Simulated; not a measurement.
# CH4Si: active-space calculation in Python

A script is to give an active-space calculation; the system is CH4Si. SMILES: C=[SiH2].

All numbers are computed with an electronic-structure code through its Python package. The levels of theory stand in the script.

## Step 1: The structure

Bond lengths: C1–Si2 1.748 Å, C1–H3 1.077 Å, C1–H4 1.077 Å, Si2–H5 1.458 Å, Si2–H6 1.458 Å. Angles: C1–Si2–H5 124.5°, C1–Si2–H6 124.6°, H5–Si2–H6 110.9°, Si2–C1–H3 122.4°, Si2–C1–H4 122.5°, H3–C1–H4 115.0°.

No structure file is read: the coordinates are typed or built in the script.

## Step 2: The script

cas.py reads:

```python
"""Static correlation in CH4Si: natural occupations of an active space."""

import dft
from ase import Atoms


def main() -> None:
    atoms = Atoms(["C", "Si", "H", "H", "H", "H"], positions=[
        (-0.73869, -0.54716, -0.2651),
        (0.61127, 0.45176, 0.21826),
        (-1.40851, -0.99661, 0.44813),
        (-0.96292, -0.75816, -1.29674),
        (0.95298, 0.76597, 1.60075),
        (1.54587, 1.0842, -0.7053),
    ])
    system = dft.Crystal.molecule_from_ase(atoms)

    model = (
        system.calculation()
        .basis(gaussian="6-31G*")  # the orbital basis, by name
        .correlation(active_electrons=4, active_orbitals=4)
    )
    for method in [None, "sc_nevpt2"]:
        summary = (model if method is None else model.correlation(method)).run(threads=1).report
        space = summary["configurations"]
        state = space["states"][0]
        print(method or "casscf", f"total {summary['free_energy_ev'] / 27.211386246:.6f} Ha, active-space state {state['energy']['hartree']:.6f} Ha, mean field {summary['reference_energy_ev'] / 27.211386246:.6f} Ha")
        print("  determinants", state["n_determinants"], " natural occupations", [round(n, 3) for n in space["natural_occupations"]])
    print("effectively unpaired electrons, sum of min(n, 2 - n):", round(sum(min(n, 2 - n) for n in space["natural_occupations"]), 3))


if __name__ == "__main__":
    main()
```

## Step 3: The calls as engine input

The engine receives this input (first run):

```yaml
crystal:
  periodic: [false, false, false]
  atoms:
    - { symbol: C, position_ang: [-0.73869, -0.54716, -0.2651] }
    - { symbol: Si, position_ang: [0.61127, 0.45176, 0.21826] }
    - { symbol: H, position_ang: [-1.40851, -0.99661, 0.44813] }
    - { symbol: H, position_ang: [-0.96292, -0.75816, -1.29674] }
    - { symbol: H, position_ang: [0.95298, 0.76597, 1.60075] }
    - { symbol: H, position_ang: [1.54587, 1.0842, -0.7053] }
basis:
  gaussian:
    orbitals: "6-31G*"
correlation:
  active_space:
    window:
      electrons: 4
      orbitals: 4
```

## Step 4: The run

Command:

```sh
$ python cas.py
```

The log of the run:

```text
casscf total -329.087664 Ha, active-space state -329.087664 Ha, mean field -329.034876 Ha
  determinants 36  natural occupations [1.973, 1.9, 0.099, 0.027]
sc_nevpt2 total -329.249859 Ha, active-space state -329.087657 Ha, mean field -329.034876 Ha
  determinants 36  natural occupations [1.973, 1.9, 0.099, 0.027]
effectively unpaired electrons, sum of min(n, 2 - n): 0.252
```

Run time: 1.5 s. Hardware: 1 thread of Intel Xeon Platinum 8375C at 2.90GHz (Ice Lake), shared host; peak memory 0.17 GiB.

## Step 5: What changed from run to run

The engine's inputs for the other runs:

Run 2, against run 1:

```diff
@@ -13,0 +14 @@
+  method: sc_nevpt2
```

Lines on the test bed's own set-up are left out of the output.

## Step 6: The engine's runs

The 2 runs, in the order started:

| run | method | energy (eV) | SCF cycles | CPU time (s) |
| --- | --- | --- | --- | --- |
| 1 | not set | -8954.9315 | 11 | 0.52 |
| 2 | sc_nevpt2 | -8959.3451 | 11 | 0.55 |

## Step 7: Outcome

| quantity | value |
| --- | --- |
| natural occupations | 1.973, 1.9, 0.099, 0.027 |
| runs compared | 2 |

The natural occupations stay near whole numbers, so one determinant describes the state well. Both runs converged. The geometry is a force-field or estimated start, not a minimum of this method, and the basis set is short of its limit. The active space starts as a window about the frontier orbitals and is then optimised, not chosen by chemistry.
